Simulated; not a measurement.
# Molecular dynamics of C$_{2}$H$_{4}$ClF

input.yaml

```yaml
crystal:
  periodic: [false, false, false]
  atoms:
    - { symbol: F, position_ang: [-1.4976, -0.6096, -0.1412] }
    - { symbol: C, position_ang: [0.0569, -0.6276, -0.3793] }
    - { symbol: H, position_ang: [0.1596, -0.5013, -1.4519] }
    - { symbol: H, position_ang: [0.3565, -1.6061, -0.0186] }
    - { symbol: C, position_ang: [0.2719, 0.5697, 0.4962] }
    - { symbol: Cl, position_ang: [0.8633, 2.0042, -0.3809] }
    - { symbol: H, position_ang: [0.8892, 0.4148, 1.371] }
    - { symbol: H, position_ang: [-1.0997, 0.3561, 0.5047] }
magnetization:
  spin_polarized: true
basis:
  gaussian: { orbitals: "6-31G" }
hamiltonian:
  xc: pbe
  dispersion: d4
md:
  timestep: 0.5
  n_steps: 150
  ensemble: nve
  temperature: 100.0
  initial_velocities: maxwell_boltzmann
  seed: 398481
```

Launched with:

```bash
$ dft run input.yaml --threads 1 --pin off --max-ram 2048MiB --backend cpu --events-out ev --progress --plain --runs-dir out
```

It starts from a rough guess of a transition structure, not a stationary point.

Output, in part (step lines, the closing report, with atoms numbered from 0):

```
md step     0: t =     0.00 fs  T =   100.0 K  F+E_penalty+E_count = -17363.48147752 eV  E_kin = 0.077556 eV  conserved = -17363.40392152 eV  (24 SCF iters)
md step     1: t =     0.50 fs  T =   117.1 K  F+E_penalty+E_count = -17363.49480322 eV  E_kin = 0.090824 eV  conserved = -17363.40397900 eV  (23 SCF iters)
md step     2: t =     1.00 fs  T =   190.9 K  F+E_penalty+E_count = -17363.55206387 eV  E_kin = 0.148019 eV  conserved = -17363.40404445 eV  (26 SCF iters)
md step     3: t =     1.50 fs  T =   319.9 K  F+E_penalty+E_count = -17363.65221284 eV  E_kin = 0.248092 eV  conserved = -17363.40412129 eV  (26 SCF iters)
md step     4: t =     2.00 fs  T =   502.5 K  F+E_penalty+E_count = -17363.79398996 eV  E_kin = 0.389739 eV  conserved = -17363.40425140 eV  (24 SCF iters)
[... lines left out ...]
Total energy: -17364.46905082 eV, -638.1324675578 hartree
Atom 0 at    -1.572361    -0.701096    -0.226333 Å, force     0.858634    -0.934842    -1.062617 eV/Å
Atom 1 at    -0.037023    -0.789497    -0.226582 Å, force    -3.431467    -1.042933    -0.162631 eV/Å
Atom 2 at     0.384429    -1.069933    -1.177631 Å, force     0.066987     0.098132    -0.794681 eV/Å
Atom 3 at     0.142207    -1.562605     0.527604 Å, force     0.162946    -0.589437    -0.116102 eV/Å
Atom 4 at     0.220330     0.445202     0.432021 Å, force     8.651594    -0.493820    -0.765211 eV/Å
Atom 5 at     0.931311     2.155692    -0.387772 Å, force     0.052339    -1.054056    -0.383013 eV/Å
Atom 6 at     1.074362     0.165646     1.116496 Å, force    -0.807920     1.364312     0.192017 eV/Å
Atom 7 at    -0.544530     0.939702     0.729967 Å, force    -5.553113     2.652643     3.092237 eV/Å
Dipole moment:     0.252455    -0.574422     0.235703 e Å
```

The steps, from the saved trajectory:

```
time (fs)  T (K)  potential energy less start (eV)  conserved less start (meV/atom)
      0.0    100                             0.000                             0.00
      2.5    736                            -0.494                            -0.08
      5.0   2191                            -1.630                            -1.05
      7.5   2327                            -1.731                            -0.43
     10.0   1724                            -1.262                            -0.32
     12.5   1253                            -0.895                            -0.04
     15.0   2016                            -1.490                            -0.51
     17.5   2230                            -1.655                            -0.34
     20.0   2594                            -1.945                            -1.39
     22.5   1663                            -1.213                            -0.15
     25.0   1342                            -0.964                            -0.16
     27.5   1832                            -1.352                            -1.11
     30.0   1323                            -0.946                             0.37
     32.5   1687                            -1.238                            -0.87
     35.0    794                            -0.539                            -0.11
     37.5    994                            -0.695                            -0.13
     40.0   1786                            -1.321                            -1.62
     42.5   1232                            -0.880                            -0.34
     45.0   1192                            -0.850                            -0.40
     47.5    831                            -0.567                            -0.07
     50.0   1730                            -1.269                            -0.62
     52.5   1921                            -1.414                            -0.17
     55.0   1943                            -1.437                            -0.96
     57.5   1152                            -0.817                            -0.13
     60.0   1225                            -0.873                            -0.04
     62.5   2340                            -1.745                            -1.00
     65.0   2470                            -1.839                            -0.12
     67.5   2286                            -1.702                            -0.85
     70.0    905                            -0.624                             0.00
     72.5   1074                            -0.758                            -0.36
     75.0   1370                            -0.988                            -0.30
```

All steps were run. The conserved energy stayed within 1.7 meV per atom of its start (net change -0.3 meV per atom), so the integration is sound. The kinetic energy rose, since the run started high on the potential surface and went downhill. A run of 0.075 ps of so small a system gives no equilibrium averages. The orbitals stay closed-shell, which can raise the energy where a bond breaks towards radicals; this wasn't checked here. Limits of this set-up: no polarisation functions.

The planned step would form F1–H8 and break F1–C2, C5–H8. These pairs go: F1–H8 1.23 → 2.16 Å, F1–C2 1.57 → 1.54 Å, C5–H8 1.39 → 0.96 Å. In the last frame they stand as before the step (other bonds may differ from the relaxed reactants and products). It ends as one piece, C2H4ClF. Pairs count as bonded within 1.25 times the sum of covalent radii (0.12 Å more for H–H).

Last frame:

```xyz
8
Properties=species:S:1:pos:R:3
F -1.572 -0.701 -0.226
C -0.037 -0.789 -0.227
H 0.384 -1.070 -1.178
H 0.142 -1.563 0.528
C 0.220 0.445 0.432
Cl 0.931 2.156 -0.388
H 1.074 0.166 1.117
H -0.544 0.940 0.730
```

Run time: 7 min on 1 thread of Intel(R) Xeon(R) Platinum 8259CL CPU @ 2.50GHz (Skylake/Cascade Lake), on a shared host, peak memory 0.13 GiB.
